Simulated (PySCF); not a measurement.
Compound: C5H12P (charge -1).
SMILES: `CCC(C)(C)[PH-]`

Torsions of this conformer, `[CH3:1][CH2:2][C:3]([CH3:4])([CH3:5])[PH-:6]`: C1–C2–C3–C4 179°, H–P6–C3–C2 -62°.

The closed-shell ground state was solved at several levels (PySCF, density fitting, gas phase, non-relativistic). Isolated species at its PBE0-D3(BJ)/def2-SVP geometry (one conformer only). Where the HOMO energy is positive, the finite basis confines the outermost electrons. No diffuse functions stand in pcSseg-1, which bears on an anion's orbital energies.

| level | basis functions | HOMO (eV) | LUMO (eV) | gap (eV) |
| --- | --- | --- | --- | --- |
| wB97X-D/pcSseg-1 | 169 | -0.67 | 6.93 | 7.60 |
| PBE0/pcSseg-1 | 169 | 1.07 | 5.20 | 4.13 |

(1) Estimate the row for CAM-B3LYP/def2-SVPD, a basis of 220 functions; the other rows only guide the guess.

(2) Over all these levels, which gives the widest orbital gap and which the narrowest?

Answers

(1) HOMO -0.34 eV, LUMO 4.72 eV, gap 5.06 eV.

(2) wB97X-D/pcSseg-1 (range-separated hybrid) has the widest, 7.60 eV, and PBE0/pcSseg-1 (global hybrid, 25 % exact exchange) the narrowest, 4.13 eV. The two share the basis. From the narrowest to the widest the HOMO moves by -1.74 eV and the LUMO by +1.73 eV.

Wall times with 18 atoms in the input: PBE0/pcSseg-1 NMR shielding, 38 s; wB97X-D/pcSseg-1 NMR shielding, 43 s; TDDFT CAM-B3LYP/def2-SVPD, 2 min. They ran on one thread of Arm Neoverse N1. This isn't a like-for-like benchmark. The hosts were shared with other jobs, which can slow a run.
